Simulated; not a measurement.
Job for the program: R-B3LYP/def2-TZVPPD on ClF (SMILES FCl) with ghost functions, monomers drawn apart or pushed together. Files ending in .json are basis or fitting sets from the Basis Set Exchange.

Input:
```yaml
crystal:
  periodic: [false, false, false]
  atoms:
    - {symbol: F, position_ang: [0.44759136, -0.58168752, 4.31980303]}
    - {symbol: Cl, position_ang: [0.14422715, -0.17180839, 2.72950229]}
basis:
  gaussian:
    orbitals: def2-TZVPPD.json
    ghost_atoms:
      - {symbol: O, position_ang: [-0.32912048, 0.46415497, 0.02710747]}
      - {symbol: H, position_ang: [-0.71488718, -0.33334068, -0.35451210]}
      - {symbol: H, position_ang: [0.54676287, 0.55023295, -0.36768104]}
hamiltonian:
  xc: {name: B3LYP}
scf: {lower_state_search: off}
```

The head of its log:

```
WARN dft: RAYON_NUM_THREADS=2 ignored (pool sized by the plan → 2); use --threads N
Functional definition: B3LYP
these checks for a lower state are left out or cut short: stability, starts, cluster_reference, orbital_swaps, neighbouring_geometries, increment
integrals: 0.06 GiB planned
817 factors; their error is unknown
mean field: 0.54 GiB planned
mean field evaluation 1: about -15238.4496 eV, gradient 2.5e1 eV
mean field evaluation 2: about -15235.6134 eV, gradient 4.9e1 eV
```

Task: What total energy does the run end on?

Result: -560.0347 hartree.
